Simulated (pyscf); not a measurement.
`[CH3][W](=[O])(=[O])[OH]` -> `[O]=[W](=[O])=[O]` + `[CH4]`, an elimination (singlet surface; C–W, H–O broken, C–H formed). Optimised with ωB97X-D3(BJ)/def2-SVP in PySCF. Energies in kcal/mol from the reactant's lowest minimum found.

Small-basis levels: PySCF, no dispersion term, spherical d functions. 

**Question.** In single points MP2/6-31G*+LANL2DZ puts the saddle at 53.4 kcal/mol and the reaction energy at +41.8 kcal/mol. Should these be trusted to within a few kcal/mol? Compare with ωB97M-D3(BJ)/def2-TZVP.

**Answer.** ωB97M-D3(BJ)/def2-TZVP gives ΔE‡ = 56.3 kcal/mol and ΔE = +60.6 kcal/mol. MP2/6-31G*+LANL2DZ lies 2.9 kcal/mol under it in the barrier and 18.8 kcal/mol under it in the reaction energy, so on this step it does not hold to within 3.0 kcal/mol. ωB97M-D3(BJ)/def2-TZVP has limits of its own. On the product side the descent ends in an adduct with a C–W contact, 25.5 kcal/mol under the separated species and 17.3 kcal/mol under the saddle at ωB97X-D3(BJ)/def2-TZVP. At ωB97M-D3(BJ) the saddle lies under the separated products, which points to a path from their complex (located at ωB97X-D3(BJ) alone), and parting the products costs more than the saddle. What is counted as broken (C–W) persists as a longer contact in the product adduct; parting that adduct is a step of its own. At the saddle there is also a short H–W contact that neither side keeps. One saddle was located; it need not be the lowest between these sides. In the def2 sets elements past Kr carry core potentials, without spin-orbit coupling.
